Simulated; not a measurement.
Input (B3LYP-D3(BJ)/def2-TZVP):

Input:
```yaml
crystal:
  periodic: [false, false, false]
  atoms:
    - {symbol: C, position_ang: [0.88361950, -0.39239081, 0.08667407]}
    - {symbol: C, position_ang: [-0.43012976, 0.52369629, 0.06828257]}
    - {symbol: N, position_ang: [-1.65293349, -0.09344106, 0.13066826]}
    - {symbol: H, position_ang: [1.79736103, 0.21143273, 0.08955168]}
    - {symbol: H, position_ang: [0.87333547, -1.02611688, 0.97337853]}
    - {symbol: H, position_ang: [0.89402081, -1.03654886, -0.79438806]}
    - {symbol: H, position_ang: [-0.21510389, 1.22116376, -0.86207176]}
    - {symbol: H, position_ang: [-0.32986873, 1.19798851, 0.94365687]}
    - {symbol: H, position_ang: [-1.76010134, -0.68559234, -0.71597073]}
basis:
  gaussian:
    orbitals: def2-TZVP
hamiltonian:
  xc: b3lyp
  dispersion: d3bj
total_charge: -1
relax: {f_tol: 0.002, max_steps: 150}
```

Output:

```
WARN dft: RAYON_NUM_THREADS=4 ignored (pool sized by the plan → 4); use --threads N
Functional definition: B3LYP
integrals: 0.03 GiB planned
779 factors; their error is unknown
mean field: 0.41 GiB planned
mean field evaluation 1: about -3656.6632 eV, gradient 4.8e1 eV
mean field evaluation 2: about -3624.8894 eV, gradient 1.1e2 eV
mean field evaluation 4: about -3661.8258 eV, gradient 7.1e0 eV
mean field evaluation 8: about -3661.9505 eV, gradient 1.9e-1 eV
mean field evaluation 16: about -3661.9360 eV, gradient 8.2e-5 eV
mean field -3661.93601307 eV, -134.5736663311 hartree, gradient 2.4e-5 eV, S^2 0.000000; 0 other end points of the search recorded, 0 dependent functions left out
the calculation of the forces begins
reference -3661.93625078 eV, -134.5736750666 hartree; 13, 13 occupied and 116, 116 virtual orbitals, 779 factors
relax step   1: F+E_penalty+E_count = -3662.14606354 eV  Δ(F+E_penalty+E_count) = +0.000e0 eV  max|allowed force component| = 1.339e0 eV/Å  Δτ_max = 0.0000 Å  (28 SCF iters, accepted)
these checks for a lower state are left out or cut short: starts, cluster_reference, orbital_swaps, neighbouring_geometries, increment
integrals: 0.03 GiB planned
779 factors; their error is unknown
mean field: 0.41 GiB planned
mean field -3661.97673354 eV, -134.5751627805 hartree, gradient 1.3e-5 eV, S^2 0.000000; 0 other end points of the search recorded, 0 dependent functions left out
the calculation of the forces begins
reference -3661.97697004 eV, -134.5751714720 hartree; 13, 13 occupied and 116, 116 virtual orbitals, 779 factors
relax step   2: F+E_penalty+E_count = -3662.18726720 eV  Δ(F+E_penalty+E_count) = -4.120e-2 eV  max|allowed force component| = 9.305e-1 eV/Å  Δτ_max = 0.0262 Å  (32 SCF iters, accepted)
these checks for a lower state are left out or cut short: starts, cluster_reference, orbital_swaps, neighbouring_geometries, increment
integrals: 0.03 GiB planned
779 factors; their error is unknown
mean field: 0.41 GiB planned
mean field evaluation 32: about -3661.9950 eV, gradient 1.4e-5 eV
mean field -3661.99503785 eV, -134.5758354515 hartree, gradient 1.4e-5 eV, S^2 0.000000; 0 other end points of the search recorded, 0 dependent functions left out
the calculation of the forces begins
reference -3661.99527273 eV, -134.5758440832 hartree; 13, 13 occupied and 116, 116 virtual orbitals, 779 factors
relax step   3: F+E_penalty+E_count = -3662.20616864 eV  Δ(F+E_penalty+E_count) = -1.890e-2 eV  max|allowed force component| = 2.270e-1 eV/Å  Δτ_max = 0.0231 Å  (31 SCF iters, accepted)
these checks for a lower state are left out or cut short: starts, cluster_reference, orbital_swaps, neighbouring_geometries, increment
integrals: 0.03 GiB planned
779 factors; their error is unknown
mean field: 0.41 GiB planned
mean field -3661.99690427 eV, -134.5759040411 hartree, gradient 1.3e-5 eV, S^2 0.000000; 0 other end points of the search recorded, 0 dependent functions left out
the calculation of the forces begins
reference -3661.99713860 eV, -134.5759126526 hartree; 13, 13 occupied and 116, 116 virtual orbitals, 779 factors
relax step   4: F+E_penalty+E_count = -3662.20784139 eV  Δ(F+E_penalty+E_count) = -1.673e-3 eV  max|allowed force component| = 3.316e-2 eV/Å  Δτ_max = 0.0131 Å  (31 SCF iters, accepted)
these checks for a lower state are left out or cut short: starts, cluster_reference, orbital_swaps, neighbouring_geometries, increment
integrals: 0.03 GiB planned
779 factors; their error is unknown
mean field: 0.41 GiB planned
mean field -3661.99709252 eV, -134.5759109595 hartree, gradient 1.3e-5 eV, S^2 0.000000; 0 other end points of the search recorded, 0 dependent functions left out
the calculation of the forces begins
reference -3661.99732679 eV, -134.5759195685 hartree; 13, 13 occupied and 116, 116 virtual orbitals, 779 factors
relax step   5: F+E_penalty+E_count = -3662.20803716 eV  Δ(F+E_penalty+E_count) = -1.958e-4 eV  max|allowed force component| = 1.481e-2 eV/Å  Δτ_max = 0.0053 Å  (33 SCF iters, accepted)
these checks for a lower state are left out or cut short: starts, cluster_reference, orbital_swaps, neighbouring_geometries, increment
integrals: 0.03 GiB planned
779 factors; their error is unknown
mean field: 0.41 GiB planned
mean field -3661.99711007 eV, -134.5759116042 hartree, gradient 1.3e-5 eV, S^2 0.000000; 0 other end points of the search recorded, 0 dependent functions left out
the calculation of the forces begins
reference -3661.99734428 eV, -134.5759202114 hartree; 13, 13 occupied and 116, 116 virtual orbitals, 779 factors
relax step   6: F+E_penalty+E_count = -3662.20805057 eV  Δ(F+E_penalty+E_count) = -1.341e-5 eV  max|allowed force component| = 4.422e-3 eV/Å  Δτ_max = 0.0012 Å  (32 SCF iters, accepted)
these checks for a lower state are left out or cut short: starts, cluster_reference, orbital_swaps, neighbouring_geometries, increment
integrals: 0.03 GiB planned
779 factors; their error is unknown
mean field: 0.41 GiB planned
mean field -3661.99712854 eV, -134.5759122829 hartree, gradient 1.3e-5 eV, S^2 0.000000; 0 other end points of the search recorded, 0 dependent functions left out
the calculation of the forces begins
reference -3661.99736274 eV, -134.5759208899 hartree; 13, 13 occupied and 116, 116 virtual orbitals, 779 factors
relax step   7: F+E_penalty+E_count = -3662.20805260 eV  Δ(F+E_penalty+E_count) = -2.037e-6 eV  max|allowed force component| = 1.886e-3 eV/Å  Δτ_max = 0.0024 Å  (33 SCF iters, accepted)
integrals: 0.03 GiB planned
779 factors; their error is unknown
mean field: 0.41 GiB planned
mean field evaluation 64: about -3661.9971 eV, gradient 2.2e-4 eV
mean field -3661.99712854 eV, -134.5759122829 hartree, gradient 1.3e-5 eV, S^2 0.000000; 1 other end points of the search recorded, 0 dependent functions left out
the calculation of the forces begins
reference -3661.99736274 eV, -134.5759208899 hartree; 13, 13 occupied and 116, 116 virtual orbitals, 779 factors
Total energy: -3662.20828681 eV, -134.5836722064 hartree
Atom 0 at     0.869675    -0.373214     0.088695 Å, force     0.000469    -0.000499    -0.001346 eV/Å
Atom 1 at    -0.403509     0.527280     0.061694 Å, force     0.000382     0.000325    -0.001886 eV/Å
Atom 2 at    -1.646119    -0.144411     0.139736 Å, force     0.000271     0.001475     0.001135 eV/Å
Atom 3 at     1.813373     0.206261     0.082642 Å, force    -0.000239     0.000118     0.000532 eV/Å
Atom 4 at     0.845211    -1.012644     0.978240 Å, force    -0.000584    -0.000031     0.000011 eV/Å
Atom 5 at     0.870686    -1.031819    -0.788512 Å, force     0.000745     0.000113     0.000433 eV/Å
Atom 6 at    -0.232861     1.207212    -0.833657 Å, force    -0.000733    -0.000740     0.001236 eV/Å
Atom 7 at    -0.305893     1.210135     0.929179 Å, force    -0.000024     0.000165     0.000512 eV/Å
Atom 8 at    -1.750363    -0.668610    -0.738235 Å, force    -0.000286    -0.000926    -0.000627 eV/Å
Dipole moment:     0.773150    -0.004616    -0.184419 e Å
```
